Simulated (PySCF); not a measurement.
Several orderings of computed values.

Species are written as SMILES; each is one conformer at its optimised geometry, gas phase, non-relativistic unless stated. Electronic properties by PySCF.

The conformers computed, where there is a choice (atom-mapped SMILES and torsion angles):
- `[CH3:1][NH:2][Si@H:3]1[CH:4]=[CH:5][Si@H:6]([NH2:7])[CH:8]=[CH:9]1`: C1–N2–Si3–C4 55°, H–N7–Si6–C5 51°, H–N7–Si6–C5 -172°
- `[NH2:1][CH:2]=[NH2+:3]`: H–N1–C2–N3 0°, H–N1–C2–N3 180°
- `[CH2:1]=[CH:2]/[CH:3]=[C:4](\[O:5][CH3:6])[C:7](=[CH2:8])[C:9]#[N:10]`: C1–C2–C3–C4 -179°, C3–C4–O5–C6 105°, C3–C4–C7–C8 164°
- `[CH2:1]=[CH:2][CH2:3][c:4]1[cH:5][cH:6][n+:7]([O-:8])[cH:9][cH:10]1`: C1–C2–C3–C4 120°, C2–C3–C4–C5 88°
- `[CH3:1][C:2](=[O:3])[c:4]1[cH:5][cH:6][cH:7][c:8]([NH2:9])[cH:10]1`: C1–C2–C4–C5 0°, H–N9–C8–C7 21°, H–N9–C8–C7 164°
- `[CH2:1]=[C:2]1[CH:3]=[CH:4]/[C:5]1=[CH:6]/[NH:7][C:8]([CH3:9])=[O:10]`: C5–C6–N7–C8 180°, C6–N7–C8–C9 180°
- `[CH3:1][CH:2]([CH3:3])[c:4]1[cH:5][cH:6][cH:7][p-:8]1`: C1–C2–C4–C5 117°

Question: Rank by HOMO–LUMO gap, lowest first (PBE0/pcSseg-1 at GFN2-xTB geometries).
A. `C=CCC1=CC=[N+]([O-])C=C1`
B. `NC=[NH2+]`
C. `CN[Si@H]1C=C[Si@H](N)C=C1`
D. `Nc1cccc(C(C)=O)c1`
E. `Fc1cc[nH+]cc1`
F. `C=C/C=C(\OC)C(=C)C#N`

Answer: F (4.55 eV), D (4.71 eV), A (5.04 eV), C (5.69 eV), E (6.80 eV), B (8.29 eV).

Q: Give the two extremes of that set in kcal/mol.

A: `C=C/C=C(\OC)C(=C)C#N`: 105 kcal/mol; `NC=[NH2+]`: 191 kcal/mol.

Question: Rank by smallest rotational constant, lowest first (GFN2-xTB).
A. `C=CCc1cc[n+]([O-])cc1`
B. `[NH2+]=CN`
C. `Fc1cc[nH+]cc1`
D. `c1([p-]ccc1)C(C)C`
E. `C1(=C)C=C/C1=C/NC(C)=O`

Answer: E (0.568 GHz), A (0.658 GHz), D (1.123 GHz), C (1.780 GHz), B (8.872 GHz).

Q: Give the two extremes of that set in cm⁻¹.

A: `C=C1C=C/C1=C/NC(C)=O`: 0.0189 cm⁻¹; `NC=[NH2+]`: 0.2959 cm⁻¹.

Question: Rank by dipole moment, highest first (PBE0/pcSseg-1 at GFN2-xTB geometries).
A. `C=C/C=C(\OC)C(=C)C#N`
B. `CC(=O)c1cccc(N)c1`
C. `[SiH2]=P`
D. `c1cc(CC=C)cc[n+]1[O-]`
E. `CN[Si@H]1C=C[Si@H](N)C=C1`

Answer: D (4.30 D), A (3.65 D), B (3.21 D), C (1.83 D), E (1.47 D).

Q: By how much do the two ends of that ranking differ?

A: By 2.83 D, between `C=CCc1cc[n+]([O-])cc1` and `CN[Si@H]1C=C[Si@H](N)C=C1`.

Question: Rank by HOMO energy, highest first (PBE0/pcSseg-1 at GFN2-xTB geometries).
A. `CN[Si@H]1C=C[Si@H](N)C=C1`
B. `C=C/C=C(\OC)C(=C)C#N`
C. `c1c[n+]([O-])ccc1CC=C`
D. `Fc1cc[nH+]cc1`

Answer: C (-6.16 eV), A (-6.46 eV), B (-6.69 eV), D (-13.83 eV).

Q: By how much do the two ends of that ranking differ?

A: By 7.67 eV, between `C=CCc1cc[n+]([O-])cc1` and `Fc1cc[nH+]cc1`.

Cost: 9 timed runs behind this (PBE0/pcSseg-1 NMR shielding; inputs of 5 to 21 atoms) took 2.8 s to 2.2 min of wall time each (median 30 s), on one thread of Arm Neoverse V1 or Intel Xeon 6975P-C (where recorded). Some hosts were shared with other jobs, which can slow a run.
